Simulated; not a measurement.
Spin states of diphosphorus, started from a rough parent molecule geometry. Each multiplicity (1, 5) was relaxed separately, from its own r2SCANh/def2-TZVP geometry; that of the singlet:

```xyz
2

P      0.9419    -0.0025    -0.0067
P     -0.9419     0.0025     0.0067
```

Charge 0. Energies are electronic, without zero-point terms. Runs at multiplicity 3 are not shown (unconverged, doubtful or too high), so this orders the listed states alone. The multiplicity alone is fixed; the spatial state is the one that the search reached.

**Question.** Give the order of the spin states from frozen-core CCSD(T)/def2-TZVP (restricted for the singlet, unrestricted otherwise).

**Answer.** Singlet < quintet. The singlet lies lowest; the quintet follows 84.5 kcal/mol above it.

```csv
state,ΔE (kcal/mol),<S²> of the reference,point group,bonding,Hessian
singlet,0.0,0.00,D∞h,same bonds,minimum
quintet,84.5,6.05,D∞h,same bonds,minimum
```

- singlet: Bonds (Å): P1–P2 1.910.
- quintet: Distances (Å): P1–P2 2.368.

singlet: The log notes that the restricted HF determinant, a minimum among restricted ones, is lowered by spin polarisation, as is common in HF with low-lying triplets, stretched bonds or diradicals.
